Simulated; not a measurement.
Relaxation of CH2 (intended: SMILES [CH2]; every atom displaced at random, sigma 0.10 A). Method: frozen-core CCSD(T)/def2-TZVP, unrestricted as run.

Input:
```yaml
crystal:
  periodic: [false, false, false]
  atoms:
    - { symbol: C, position_ang: [-0.0658, 0.3033, 0.0672] }
    - { symbol: H, position_ang: [-0.946, -0.2197, 0.0601] }
    - { symbol: H, position_ang: [1.0119, -0.0836, -0.1273] }
basis:
  gaussian: { orbitals: def2-TZVP }
correlation:
  method: ccsd_t
scf:
  omitted_lower_state_checks: [cluster_reference, increment]
magnetization:
  spin_polarized: true
  initial_magnetization: 2
relax:
  f_tol: 0.004
  max_steps: 150
  escape_saddle: false
```

Output:

```
[...]
cycle   3  -3.59349716 eV  change   -1.2e-2 eV  update   5.3e-3  0.02 s
cycle   4  -3.59391662 eV  change   -4.2e-4 eV  update   1.6e-3  0.02 s
cycle   5  -3.59412134 eV  change   -2.0e-4 eV  update   4.9e-4  0.02 s
cycle   6  -3.59425099 eV  change   -1.3e-4 eV  update   1.7e-4  0.02 s
cycle   7  -3.59425829 eV  change   -7.3e-6 eV  update   5.1e-5  0.02 s
cycle   8  -3.59425297 eV  change    5.3e-6 eV  update   1.5e-5  0.02 s
cycle   9  -3.59425320 eV  change   -2.3e-7 eV  update   4.6e-6  0.02 s
perturbative tasks: 0 of 880
perturbative tasks: 44 of 880
perturbative tasks: 88 of 880
perturbative tasks: 132 of 880
perturbative tasks: 176 of 880
perturbative tasks: 220 of 880
perturbative tasks: 264 of 880
perturbative tasks: 308 of 880
perturbative tasks: 352 of 880
perturbative tasks: 396 of 880
perturbative tasks: 440 of 880
perturbative tasks: 484 of 880
perturbative tasks: 528 of 880
perturbative tasks: 572 of 880
perturbative tasks: 616 of 880
perturbative tasks: 660 of 880
perturbative tasks: 704 of 880
perturbative tasks: 748 of 880
perturbative tasks: 792 of 880
perturbative tasks: 836 of 880
perturbative correction -0.08514367 eV, -0.0031289722 hartree
the calculation of the forces begins
relax step   4: F+E_penalty+E_count = -1063.23987598 eV  Δ(F+E_penalty+E_count) = -3.449e-4 eV  max|allowed force component| = 3.155e-2 eV/Å  Δτ_max = 0.0036 Å  (29 SCF iters, accepted)
these checks for a lower state are left out or cut short: starts, cluster_reference, orbital_swaps, neighbouring_geometries, increment
integrals: 0.01 GiB planned
327 factors; integrals over basis functions are off by at most 3.7e-4 eV
mean field: 0.06 GiB planned
mean field -1059.56013040 eV, -38.9381165967 hartree, gradient 2.1e-6 eV, S^2 2.016383; 0 other end points of the search recorded, 0 dependent functions left out
1 core orbitals not correlated
reference -1059.56013040 eV, -38.9381165967 hartree; 4, 2 occupied and 38, 40 virtual orbitals, 327 factors
densities: 0.12 GiB planned
second order -3.05592788 eV of doubles, -0.00000000 eV of singles
coupled cluster: 0.10 GiB planned
cycle   1  -3.45289591 eV  change   -4.0e-1 eV  update   3.9e-2  0.02 s
cycle   2  -3.58208652 eV  change   -1.3e-1 eV  update   1.5e-2  0.02 s
cycle   3  -3.59389748 eV  change   -1.2e-2 eV  update   5.3e-3  0.02 s
cycle   4  -3.59431981 eV  change   -4.2e-4 eV  update   1.6e-3  0.02 s
cycle   5  -3.59452561 eV  change   -2.1e-4 eV  update   4.9e-4  0.02 s
cycle   6  -3.59465569 eV  change   -1.3e-4 eV  update   1.7e-4  0.02 s
cycle   7  -3.59466297 eV  change   -7.3e-6 eV  update   5.1e-5  0.02 s
cycle   8  -3.59465756 eV  change    5.4e-6 eV  update   1.5e-5  0.02 s
cycle   9  -3.59465777 eV  change   -2.0e-7 eV  update   4.6e-6  0.02 s
cycle  10  -3.59465839 eV  change   -6.2e-7 eV  update   1.2e-6  0.02 s
perturbative tasks: 0 of 880
perturbative tasks: 44 of 880
perturbative tasks: 88 of 880
perturbative tasks: 132 of 880
perturbative tasks: 176 of 880
perturbative tasks: 220 of 880
perturbative tasks: 264 of 880
perturbative tasks: 308 of 880
perturbative tasks: 352 of 880
perturbative tasks: 396 of 880
perturbative tasks: 440 of 880
perturbative tasks: 484 of 880
perturbative tasks: 528 of 880
perturbative tasks: 572 of 880
perturbative tasks: 616 of 880
perturbative tasks: 660 of 880
perturbative tasks: 704 of 880
perturbative tasks: 748 of 880
perturbative tasks: 792 of 880
perturbative tasks: 836 of 880
perturbative correction -0.08514160 eV, -0.0031288960 hartree
the calculation of the forces begins
relax step   5: F+E_penalty+E_count = -1063.23993039 eV  Δ(F+E_penalty+E_count) = -5.440e-5 eV  max|allowed force component| = 7.184e-3 eV/Å  Δτ_max = 0.0027 Å  (22 SCF iters, accepted)
these checks for a lower state are left out or cut short: starts, cluster_reference, orbital_swaps, neighbouring_geometries, increment
integrals: 0.01 GiB planned
327 factors; integrals over basis functions are off by at most 3.7e-4 eV
mean field: 0.06 GiB planned
mean field -1059.56013567 eV, -38.9381167902 hartree, gradient 2.3e-6 eV, S^2 2.016366; 0 other end points of the search recorded, 0 dependent functions left out
1 core orbitals not correlated
reference -1059.56013567 eV, -38.9381167902 hartree; 4, 2 occupied and 38, 40 virtual orbitals, 327 factors
densities: 0.12 GiB planned
second order -3.05591315 eV of doubles, -0.00000000 eV of singles
coupled cluster: 0.10 GiB planned
cycle   1  -3.45287907 eV  change   -4.0e-1 eV  update   3.9e-2  0.02 s
cycle   2  -3.58207580 eV  change   -1.3e-1 eV  update   1.5e-2  0.02 s
cycle   3  -3.59388785 eV  change   -1.2e-2 eV  update   5.3e-3  0.02 s
cycle   4  -3.59430960 eV  change   -4.2e-4 eV  update   1.6e-3  0.02 s
cycle   5  -3.59451546 eV  change   -2.1e-4 eV  update   4.9e-4  0.02 s
cycle   6  -3.59464551 eV  change   -1.3e-4 eV  update   1.7e-4  0.02 s
cycle   7  -3.59465284 eV  change   -7.3e-6 eV  update   5.1e-5  0.02 s
cycle   8  -3.59464749 eV  change    5.3e-6 eV  update   1.5e-5  0.02 s
cycle   9  -3.59464763 eV  change   -1.4e-7 eV  update   4.6e-6  0.02 s
perturbative tasks: 0 of 880
perturbative tasks: 44 of 880
perturbative tasks: 88 of 880
perturbative tasks: 132 of 880
perturbative tasks: 176 of 880
perturbative tasks: 220 of 880
perturbative tasks: 264 of 880
perturbative tasks: 308 of 880
perturbative tasks: 352 of 880
perturbative tasks: 396 of 880
perturbative tasks: 440 of 880
perturbative tasks: 484 of 880
perturbative tasks: 528 of 880
perturbative tasks: 572 of 880
perturbative tasks: 616 of 880
perturbative tasks: 660 of 880
perturbative tasks: 704 of 880
perturbative tasks: 748 of 880
perturbative tasks: 792 of 880
perturbative tasks: 836 of 880
perturbative correction -0.08514832 eV, -0.0031291431 hartree
the calculation of the forces begins
relax step   6: F+E_penalty+E_count = -1063.23993162 eV  Δ(F+E_penalty+E_count) = -1.234e-6 eV  max|allowed force component| = 4.551e-5 eV/Å  Δτ_max = 0.0004 Å  (19 SCF iters, accepted)
these checks for a lower state are left out or cut short: cluster_reference, increment
integrals: 0.01 GiB planned
327 factors; integrals over basis functions are off by at most 3.7e-4 eV
mean field: 0.06 GiB planned
mean field evaluation 64: about -1058.8614 eV, gradient 9.2e0 eV
mean field -1059.56013567 eV, -38.9381167902 hartree, gradient 2.3e-6 eV, S^2 2.016366; 1 other end points of the search recorded, 0 dependent functions left out
1 core orbitals not correlated
reference -1059.56013567 eV, -38.9381167902 hartree; 4, 2 occupied and 38, 40 virtual orbitals, 327 factors
densities: 0.12 GiB planned
second order -3.05591315 eV of doubles, -0.00000000 eV of singles
coupled cluster: 0.10 GiB planned
cycle   1  -3.45287907 eV  change   -4.0e-1 eV  update   3.9e-2  0.02 s
cycle   2  -3.58207580 eV  change   -1.3e-1 eV  update   1.5e-2  0.02 s
cycle   3  -3.59388785 eV  change   -1.2e-2 eV  update   5.3e-3  0.02 s
cycle   4  -3.59430960 eV  change   -4.2e-4 eV  update   1.6e-3  0.02 s
cycle   5  -3.59451546 eV  change   -2.1e-4 eV  update   4.9e-4  0.02 s
cycle   6  -3.59464551 eV  change   -1.3e-4 eV  update   1.7e-4  0.02 s
cycle   7  -3.59465284 eV  change   -7.3e-6 eV  update   5.1e-5  0.02 s
cycle   8  -3.59464749 eV  change    5.3e-6 eV  update   1.5e-5  0.02 s
cycle   9  -3.59464763 eV  change   -1.4e-7 eV  update   4.6e-6  0.02 s
perturbative tasks: 0 of 880
perturbative tasks: 44 of 880
perturbative tasks: 88 of 880
perturbative tasks: 132 of 880
perturbative tasks: 176 of 880
perturbative tasks: 220 of 880
perturbative tasks: 264 of 880
perturbative tasks: 308 of 880
perturbative tasks: 352 of 880
perturbative tasks: 396 of 880
perturbative tasks: 440 of 880
perturbative tasks: 484 of 880
perturbative tasks: 528 of 880
perturbative tasks: 572 of 880
perturbative tasks: 616 of 880
perturbative tasks: 660 of 880
perturbative tasks: 704 of 880
perturbative tasks: 748 of 880
perturbative tasks: 792 of 880
perturbative tasks: 836 of 880
perturbative correction -0.08514832 eV, -0.0031291431 hartree
the calculation of the forces begins
Total energy: -1063.23993162 eV, -39.0733467972 hartree
Atom 0 at    -0.016831     0.277136     0.056664 Å, force    -0.000017    -0.000031    -0.000004 eV/Å
Atom 1 at    -0.977359    -0.217434     0.063981 Å, force     0.000046     0.000022    -0.000001 eV/Å
Atom 2 at     0.994290    -0.059702    -0.120645 Å, force    -0.000028     0.000009     0.000005 eV/Å
Dipole moment:     0.008020    -0.131790    -0.026946 e Å
Checks for a lower state left out: cluster_reference, increment
```

Vibrations at the relaxed geometry, end of the output:

```
perturbative tasks: 132 of 880
perturbative tasks: 176 of 880
perturbative tasks: 220 of 880
perturbative tasks: 264 of 880
perturbative tasks: 308 of 880
perturbative tasks: 352 of 880
perturbative tasks: 396 of 880
perturbative tasks: 440 of 880
perturbative tasks: 484 of 880
perturbative tasks: 528 of 880
perturbative tasks: 572 of 880
perturbative tasks: 616 of 880
perturbative tasks: 660 of 880
perturbative tasks: 704 of 880
perturbative tasks: 748 of 880
perturbative tasks: 792 of 880
perturbative tasks: 836 of 880
perturbative correction -0.08522289 eV, -0.0031318836 hartree
the calculation of the forces begins
Total energy: -1063.23993159 eV, -39.0733467961 hartree
Atom 0 at    -0.016831     0.277136     0.056664 Å, force     0.000002    -0.000030    -0.000006 eV/Å
Atom 1 at    -0.977359    -0.217434     0.063981 Å, force     0.000036     0.000018    -0.000000 eV/Å
Atom 2 at     0.994290    -0.059702    -0.120645 Å, force    -0.000038     0.000012     0.000007 eV/Å
Dipole moment:     0.008020    -0.131790    -0.026946 e Å
Vibrations: 1096.75 3137.40 3363.71 cm⁻¹, zero-point energy 0.471007 eV
Checks for a lower state left out: cluster_reference, increment
```

Outcome: the intended bonds are there; minimum. The multiplicity was held at 3; other spin states were not compared, but the triplet is the known ground state of CH2. <S²> of the reference = 2.02. Bonds are judged by distance (1.2 times the sum of covalent radii, 1.32 for bridging hydrogen, 1.5 where pieces are held stiffly; atoms across a flat four-ring of two O, N, S or halogen bridges, and doubly bridged s-block atoms, are not joined).
